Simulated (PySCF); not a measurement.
Constitutional and geometric isomers with formula C4H8. Gas-phase values, no solvent. One relaxed conformer stands for each flexible species; it need not be the lowest. Strings in code marks are SMILES.

The T1 excitation (TDA) from two functionals at the same geometries (CAM-B3LYP-D3(BJ)/def2-TZVP), both in PySCF: PBE-D3(BJ)/def2-TZVP and TPSSh-D3(BJ)/def2-TZVP. Excitations are Tamm–Dancoff values on a coarser integration grid. The basis has no diffuse functions, so Rydberg states are missing or too high.

```
species                         PBE-D3(BJ)/def2-TZVP (eV)  TPSSh-D3(BJ)/def2-TZVP (eV)
------------------------------  -------------------------  ---------------------------
`CC1CC1`                                             7.27                         7.79
`CCC=C` (C–C–C–C torsion 120°)                       4.58                         4.52
`C=C(C)C`                                            4.51                         4.46
`C/C=C/C`                                            4.52                         4.48
`C/C=C\C`                                            4.56                         4.51
`C1CCC1`                                             7.66                         8.22
```

Over these rows, drawn at random from the members with no instability flagged (it was tested for open shells, ions and some series alone), PBE minus TPSSh-D3(BJ): mean -0.15 eV, from -0.56 eV to +0.07 eV.
